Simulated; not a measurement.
Pulling on the B1–H2 bond in BH (multiplicity 1 held). Energies count from the point at 1.233 Å.


R- and RO- levels are restricted; in cc, def2 and unpolarised 6-31G sets they are followed outwards from rest. U- levels take the lowest unrestricted solution at each point, which mixes spins at long bonds. Levels need not reach the same state.

Run with an electronic-structure code.

Q: One of these levels gives 81.33 kcal/mol for the energy at R = 4.932 Å. Name it.
(A) R-wB97X-V/cc-pVTZ
(B) R-PBE/cc-pVTZ
(C) U-PBE/cc-pVTZ

A: C, U-PBE/cc-pVTZ. The others give 108.64 (R-PBE/cc-pVTZ), 151.43 (R-wB97X-V/cc-pVTZ)

Doubts at one or more of the structures used: a restricted determinant that unrestricted orbitals would lower (R-PBE/cc-pVTZ, R-wB97X-V/cc-pVTZ); a spin-contaminated determinant (U-PBE/cc-pVTZ).
